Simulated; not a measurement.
Input:

```yaml
crystal:
  periodic: [false, false, false]
  atoms:
    - { symbol: Al, position_ang: [-1.1343, -0.3745, 0.1794] }
    - { symbol: S, position_ang: [0.7416, 0.3612, 1.8809] }
    - { symbol: C, position_ang: [0.0968, 0.315, -1.1298] }
    - { symbol: H, position_ang: [0.7348, 0.5415, 0.0858] }
    - { symbol: H, position_ang: [-2.4236, -1.0045, 0.7711] }
    - { symbol: H, position_ang: [1.4385, -0.7487, 1.6528] }
    - { symbol: H, position_ang: [-0.1181, 1.2483, -1.6488] }
    - { symbol: H, position_ang: [0.6644, -0.3382, -1.7915] }
basis:
  gaussian: { orbitals: def2-SVP }
hamiltonian:
  xc: r2scan
  dispersion: d4
relax:
  f_tol: 0.15
  max_steps: 25
  restrain:
    - { distance: [3, 1], at: 1.36, k: 30.0 }
    - { distance: [0, 1], at: 3.56, k: 30.0 }
    - { distance: [3, 2], at: 2.37, k: 30.0 }
```

Launched with:

```bash
$ dft run input.yaml --threads 2 --pin off --max-ram 3072MiB --backend cpu --events-out ev --progress --plain --runs-dir out
```

Hardware: 2 threads of Intel(R) Xeon(R) Platinum 8259CL CPU @ 2.50GHz (Skylake/Cascade Lake) (shared host).

Task: Roughly how long does this run take, and how much memory?

Result: 26 s, with a peak of 0.18 GiB, for 14 ionic steps.
